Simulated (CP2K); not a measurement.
# C2H2F4 (norflurane): GFN2-xTB

What is the vertical ionisation energy of C2H2F4 (norflurane) at GFN2-xTB? 

The results are computed with CP2K 2026.2.

7 further runs of the same task are left out: 5 that didn't finish, 2 set aside as unsound or not needed.

### Step 1. The system as given

The species is C2H2F4 (8 atoms), meant as a singlet with charge 0. As SMILES, `FCC(F)(F)F`. Geometry: relaxed at PBE0-D4/def2-TZVP.

Bond lengths: F1–C2 1.364 Å, C2–C3 1.514 Å, C3–F4 1.332 Å, C3–F5 1.339 Å, C3–F6 1.332 Å, C2–H7 1.092 Å, C2–H8 1.092 Å. Some angles: F1–C2–C3 109.8°, C2–C3–F4 111.9°, C2–C3–F5 108.9°, C2–C3–F6 111.9°, F4–C3–F5 108.1°, F4–C3–F6 107.9°, F5–C3–F6 108.1°, F1–C2–H7 109.7°, F1–C2–H8 109.7°, C3–C2–H7 108.6°.

### Step 2. A single-point energy at GFN2-xTB

The input, mol.inp:

```
&GLOBAL
    PROJECT_NAME mol
    RUN_TYPE ENERGY
    PRINT_LEVEL MEDIUM
&END

&FORCE_EVAL
    METHOD QS
    &DFT
        # Quickstep
        &QS
            METHOD XTB
            EPS_DEFAULT 1.0E-10
            &XTB
                GFN_TYPE TBLITE
                &TBLITE
                    METHOD GFN2
                &END
                CHECK_ATOMIC_CHARGES F
            &END
        &END
        &POISSON
            PERIODIC NONE
            POISSON_SOLVER ANALYTIC
        &END
        &SCF
            SCF_GUESS ATOMIC
            EPS_SCF 1.0E-07
            MAX_SCF 150
            ADDED_MOS 4
            &DIAGONALIZATION
                ALGORITHM STANDARD
            &END
            &MIXING
                METHOD DIRECT_P_MIXING
                ALPHA 0.4
            &END
            &SMEAR ON
                METHOD FERMI_DIRAC
                ELECTRONIC_TEMPERATURE [K] 300
            &END
        &END
        # extra output
        &PRINT
            &MOMENTS
                PERIODIC F
                REFERENCE COM
                MAX_MOMENT 1
            &END
            &MO ON
                ENERGIES T
                OCCUPATION_NUMBERS T
                NDIGITS 6
                &EACH
                    QS_SCF 0
                &END
                ADD_LAST NUMERIC
            &END
            &HIRSHFELD OFF
            &END
        &END
    &END
    # structure
    &SUBSYS
        # vacuum box
        &CELL
            ABC 12.6 12.9 12
            PERIODIC NONE
        &END
        &COORD
            F     -0.224600    -1.506500     0.915200
            C     -0.211200    -0.737800    -0.211700
            C      0.211200     0.674300     0.135500
            F      1.434400     0.711300     0.662400
            F      0.217100     1.411800    -0.982100
            F     -0.624600     1.243600     1.002900
            H      0.502000    -1.148600    -0.930100
            H     -1.212300    -0.705100    -0.647900
        &END
        &TOPOLOGY
            &CENTER_COORDINATES
            &END
        &END
    &END
&END
```

Command:

```console
$ OMP_NUM_THREADS=1 cp2k.psmp mol.inp > mol.out
```

The log of the run:

```text
CP2K| version string:                                       CP2K version 2026.2
[...]
 GLOBAL| Method name                                                        CP2K
[...]
 GLOBAL| Run type                                                         ENERGY
[...]
                             - Atoms:                                          8
[...]
                             - Spherical basis functions:                     26
[...]
 Number of electrons:                                                         38
[...]
  *** SCF run converged in    14 steps ***
[...]
  Fermi energy:                                                -0.06919026402990
[...]
 TB_DIPOLE| Moment [Debye]         -0.62639674      -1.18209920      -1.94602664
 TB_DIPOLE| Derivative [a.u.]       0.00000000       0.00000000       0.00000000
[...]
 ENERGY| Total FORCE_EVAL ( QS ) energy [hartree]            -24.227957668398833
[...]
```

Wall time 0.26 s (1 thread of Arm Neoverse V1, shared host).

### Step 3. The doublet cation at the same level

The input, run.inp:

```
&FORCE_EVAL
    METHOD QS
    &DFT
        CHARGE 1
        MULTIPLICITY 2
        SPIN_POLARIZED T
        &QS
            METHOD XTB
            EPS_DEFAULT 1.0E-10
            &XTB
                GFN_TYPE TBLITE
                &TBLITE
                    METHOD GFN2
                &END
                CHECK_ATOMIC_CHARGES F
            &END
        &END
        &POISSON
            PERIODIC NONE
            POISSON_SOLVER ANALYTIC
        &END
        ! SCF settings
        &SCF
            SCF_GUESS ATOMIC
            EPS_SCF 1.0E-07
            MAX_SCF 150
            ADDED_MOS 4
            &DIAGONALIZATION
                ALGORITHM STANDARD
            &END
            &MIXING
                METHOD DIRECT_P_MIXING
                ALPHA 0.4
            &END
            &SMEAR ON
                METHOD FERMI_DIRAC
                ELECTRONIC_TEMPERATURE [K] 300
                FIXED_MAGNETIC_MOMENT 1.0
            &END
        &END
        ! extra output
        &PRINT
            &MOMENTS
                PERIODIC F
                REFERENCE COM
                MAX_MOMENT 1
            &END
            &MO ON
                ENERGIES T
                OCCUPATION_NUMBERS T
                NDIGITS 6
                &EACH
                    QS_SCF 0
                &END
                ADD_LAST NUMERIC
            &END
            &HIRSHFELD OFF
            &END
        &END
    &END
    ! structure
    &SUBSYS
        &CELL
            ABC [angstrom] 12.6 12.9 12
            PERIODIC NONE
        &END
        &COORD
            F     -0.224600    -1.506500     0.915200
            C     -0.211200    -0.737800    -0.211700
            C      0.211200     0.674300     0.135500
            F      1.434400     0.711300     0.662400
            F      0.217100     1.411800    -0.982100
            F     -0.624600     1.243600     1.002900
            H      0.502000    -1.148600    -0.930100
            H     -1.212300    -0.705100    -0.647900
        &END
        &TOPOLOGY
            &CENTER_COORDINATES
            &END
        &END
    &END
&END

&GLOBAL
    PROJECT run
    RUN_TYPE ENERGY
    PRINT_LEVEL MEDIUM
&END
```

Command:

```console
$ OMP_NUM_THREADS=1 cp2k.psmp -i run.inp -o run.out
```

The log of the run:

```text
CP2K| version string:                                       CP2K version 2026.2
[...]
 GLOBAL| Method name                                                        CP2K
[...]
 GLOBAL| Run type                                                         ENERGY
[...]
                             - Atoms:                                          8
[...]
                             - Spherical basis functions:                     26
[...]
 Number of electrons:                                                         19
[...]
  *** SCF run converged in    18 steps ***
[...]
  Fermi energy:                                                -0.55882263492171
[...]
 TB_DIPOLE| Moment [Debye]         -1.21857356      -3.07339752      -2.57140016
 TB_DIPOLE| Derivative [a.u.]       0.00000000       0.00000000       0.00000000
[...]
 ENERGY| Total FORCE_EVAL ( QS ) energy [hartree]            -23.593872313607722
[...]
```

It took 0.3 s on 1 thread of Arm Neoverse V1, shared host.

### Step 4. Outcome

At GFN2-xTB:

```
                                                 quantity         value
                             singlet C2H2F4: total energy  -24.22796 Eh
singlet C2H2F4: dipole moment (from atomic charges alone)        2.36 D
                              singlet C2H2F4: HOMO energy     -13.64 eV
                              singlet C2H2F4: LUMO energy      -1.00 eV
                            singlet C2H2F4: HOMO–LUMO gap      12.63 eV
                        singlet C2H2F4: dispersion energy  -8.35 kJ/mol
                             doublet cation: total energy  -23.59387 Eh
       doublet cation: HOMO energy (highest over α and β)     -21.04 eV
        doublet cation: LUMO energy (lowest over α and β)     -20.84 eV
                        doublet cation: dispersion energy  -7.08 kJ/mol
       vertical ionisation energy (to the doublet cation)     17.254 eV
```

In words: The vertical ionisation energy comes to 17.25 eV (398 kcal/mol). xTB total energies overstate such differences by several eV unless an empirical shift is taken off; none is applied here. The dipole (singlet C2H2F4) comes from point charges on the atoms alone, without atomic dipoles, so it is partial.
